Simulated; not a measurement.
The cation of C$_{2}$H$_{2}$FN, SMILES `FC1C=N1` at the neutral geometry.

```yaml
crystal:
  periodic: [false, false, false]
  atoms:
    - {symbol: F, position_ang: [-1.546917, -0.061185, -0.648124]}
    - {symbol: C, position_ang: [-0.204038, 0.121623, -0.525209]}
    - {symbol: C, position_ang: [0.407289, -0.047553, 0.744122]}
    - {symbol: N, position_ang: [0.563081, -1.028677, -0.031208]}
    - {symbol: H, position_ang: [0.178031, 0.716407, -1.347184]}
    - {symbol: H, position_ang: [0.644555, 0.235486, 1.761403]}
basis:
  gaussian: {orbitals: def2-TZVPP}
total_charge: 1
magnetization: {spin_polarized: true, initial_magnetization: 1}
hamiltonian: {xc: pbe0, dispersion: d4}
```

```sh
$ dft run in.yaml --threads 2 --pin off --events-out ev --progress --plain --max-ram 4352MiB
```

Shortened log:

```
Functional definition: PBE0
789 factors; their error is unknown
mean field evaluation 1: about -6290.3274 eV, gradient 4.1e1 eV
mean field evaluation 2: about -6286.2444 eV, gradient 5.6e1 eV
mean field evaluation 4: about -6295.9454 eV, gradient 2.1e0 eV
mean field evaluation 8: about -6295.9650 eV, gradient 2.1e-1 eV
mean field evaluation 16: about -6295.9804 eV, gradient 1.3e-3 eV
mean field -6295.98039161 eV, -231.3730118228 hartree, gradient 2.0e-5 eV, S^2 0.757149; 0 other end points of the search recorded, 0 dependent functions left out
reference -6295.98041221 eV, -231.3730125798 hartree; 15, 14 occupied and 137, 138 virtual orbitals, 789 factors
Total energy: -6296.03199045 eV, -231.3749080451 hartree
```

Run time 3.1 s (2 threads of an Arm Neoverse V1 on a shared host); peak host memory 0.34 GiB.
